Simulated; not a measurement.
Consider the substitution at a C–F bond: `FCC1CC1` + NH₃ → `NCC1CC1` + H–F.

Gas-phase electronic energies from the program, PBE0-D4/def2-TZVP geometries. CCSD(T)/CBS adds triple-zeta CCSD(T) − MP2 to the extrapolated MP2 energy (def2 sets, frozen cores). This one scheme is used for every species. DFT in def2-TZVPP. B3LYP here is the variant with VWN-RPA as its local correlation; programs differ in this. One conformer a species, not always the lowest.

`FCC1CC1`:

Z-matrix (Å, degrees):
```
C
C 1 1.488
F 1 1.387 2 111.0
H 1 1.096 2 110.6 3 119.3
H 1 1.095 2 111.6 3 -119.4
C 2 1.500 1 118.3 3 -150.7
C 2 1.497 1 119.3 3 -81.3
H 2 1.085 1 114.9 3 64.9
H 6 1.084 2 117.8 1 1.4
H 6 1.082 2 117.8 1 -142.1
H 7 1.082 2 117.9 1 144.0
H 7 1.083 2 117.4 1 0.5
```

NH₃:

Cartesian coordinates in Å:
```
N -0.093 0.209 -0.164
H -0.055 -0.671 -0.663
H 0.839 0.393 0.187
H -0.691 0.069 0.640
```

`NCC1CC1`:

Z-matrix (Å, degrees):
```
C
C 1 1.507
N 1 1.454 2 115.9
H 1 1.095 2 109.8 3 -122.5
H 1 1.096 2 108.6 3 121.9
C 2 1.496 1 120.0 3 -152.4
C 2 1.498 1 119.3 3 -82.0
H 2 1.087 1 114.6 3 62.1
H 3 1.014 1 109.8 2 53.9
H 3 1.013 1 110.2 2 -63.0
H 6 1.083 2 118.7 1 -143.4
H 6 1.084 2 117.4 1 1.0
H 7 1.083 2 118.8 1 142.4
H 7 1.085 2 117.5 1 -2.3
```

H–F:

Cartesian coordinates in Å:
```
F -0.457 0.054 0.018
H 0.457 -0.054 -0.018
```

```json
{"level": "r2SCAN-D4", "ΔE (kcal/mol)": "0.9", "difference from CCSD(T)/CBS": "2.8"}
{"level": "PBE0-D4", "ΔE (kcal/mol)": "-0.9", "difference from CCSD(T)/CBS": "1.0"}
{"level": "ωB97X-V", "ΔE (kcal/mol)": "0.6", "difference from CCSD(T)/CBS": "2.5"}
{"level": "ωB97M-V", "ΔE (kcal/mol)": "0.3", "difference from CCSD(T)/CBS": "2.2"}
{"level": "PBE0", "ΔE (kcal/mol)": "-0.1", "difference from CCSD(T)/CBS": "1.8"}
{"level": "B3LYP", "ΔE (kcal/mol)": "2.2", "difference from CCSD(T)/CBS": "4.1"}
{"level": "SCS-MP2/def2-TZVPP", "ΔE (kcal/mol)": "-1.5", "difference from CCSD(T)/CBS": "0.4"}
{"level": "CCSD(T)/def2-TZVPP", "ΔE (kcal/mol)": "-1.4", "difference from CCSD(T)/CBS": "0.5"}
{"level": "HF/def2-QZVPP", "ΔE (kcal/mol)": "2.8", "difference from CCSD(T)/CBS": "4.7"}
{"level": "MP2/CBS(def2)", "ΔE (kcal/mol)": "-3.6", "difference from CCSD(T)/CBS": "-1.7"}
{"level": "CCSD(T)/CBS", "ΔE (kcal/mol)": "-1.9", "difference from CCSD(T)/CBS": "0"}
```

Largest T1 diagnostic among the species: 0.009.

In def2-TZVPP, CCSD(T) changes the Hartree–Fock value by −4.2 kcal/mol (the triples alone add −0.4 kcal/mol) and MP2 changes it by −5.9 kcal/mol. The D4 term adds −1.4 kcal/mol with B3LYP and −0.8 kcal/mol with PBE0; it sums over pairs of atoms, weighted by their polarisabilities, and B3LYP, whose exchange is more repulsive, gets the larger term.

CCSD(T)/CBS has its own doubt, a few kJ/mol and more with outer-core shells, so smaller differences from it don't rank the levels.

Wall-clock times of runs on species here (2 to 14 atoms): B97M-V/def2-TZVPP single point (3 runs), 0.45 to 8.5 s each on 2 to 4 threads; r2SCAN-D4/def2-TZVPP single point (4 runs), 0.5 to 5.5 s each on 2 to 4 threads; CCSD(T)/def2-QZVPP single point (2 runs), 0.75 to 10 s each on 2 threads; wB97M-V/def2-TZVPP single point (4 runs), 0.55 to 13 s each on 2 to 4 threads; PBE0-D4/def2-TZVP relaxation (4 runs), 0.76 to 25 s each on 2 to 4 threads; CCSD(T)/def2-TZVPP single point (4 runs), 0.25 s to 4.1 min each on 2 to 4 threads. They ran on AMD EPYC 7R13 or Arm Neoverse V1 (where recorded). Some hosts were shared with other jobs. The program was a development build.
